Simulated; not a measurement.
Input for the program: R-CCSD(T)/aug-cc-pVDZ on HF (SMILES F).

Input:
```yaml
crystal:
  periodic: [false, false, false]
  atoms:
    - {symbol: F, position_ang: [-0.00194010, -0.04565024, 0.24123662]}
    - {symbol: H, position_ang: [-0.53058077, -0.70195368, -0.14684528]}
basis:
  gaussian:
    orbitals: aug-cc-pVDZ
magnetization: {spin_polarized: false}
correlation: {method: ccsd_t, electrons: outside_noble_gas}
scf: {lower_state_search: off}
```

The head of its log:

```
WARN dft: RAYON_NUM_THREADS=2 ignored (pool sized by the plan → 2); use --threads N
Functional definition: HF
these checks for a lower state are left out or cut short: stability, starts, cluster_reference, orbital_swaps, neighbouring_geometries, increment
integrals: 0.00 GiB planned
292 factors; integrals over basis functions are off by at most 1.1e-3 eV
mean field: 0.04 GiB planned
mean field evaluation 1: about -2721.0677 eV, gradient 2.4e1 eV
mean field evaluation 2: about -2721.0676 eV, gradient 2.4e1 eV
mean field evaluation 4: about -2722.0292 eV, gradient 1.2e0 eV
mean field evaluation 8: about -2722.0338 eV, gradient 4.7e-5 eV
mean field -2722.03379230 eV, -100.0328968064 hartree, gradient 8.2e-7 eV, S^2 0.000000; 0 other end points of the search recorded, 0 dependent functions left out
1 core orbitals not correlated
reference -2722.03379230 eV, -100.0328968064 hartree; 4, 4 occupied and 27, 27 virtual orbitals, 292 factors
```

Problem. Predict the final total energy.

Solution. -100.2636 hartree (reference determinant -100.0329, T1 diagnostic 0.013).
